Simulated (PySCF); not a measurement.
Method: B3LYP-D3(BJ)/def2-TZVP in PySCF. All species are isolated molecules in the gas phase. B3LYP has the VWN-RPA correlation part, as in Gaussian. Excitations are Tamm–Dancoff values on a coarser integration grid. The basis has no diffuse functions, so Rydberg states are missing or too high.

Reference species (SMILES): `C#N` (neutral, multiplicity 1).

The dipole moment comes out as 3.03 D, the LUMO comes out as -0.02 eV and the S1 excitation (TDA) is 7.93 eV.

Changed species: `CC(=O)C#N` (X = acetyl; the reference has X = H).

Problem. What does the change do to the dipole moment, LUMO and S1 excitation (TDA)?

Solution. the dipole moment rises by 0.48 D, to 3.51 D; the LUMO decreases by 2.75 eV, to -2.77 eV; the S1 excitation (TDA) drops by 3.92 eV, to 4.01 eV.
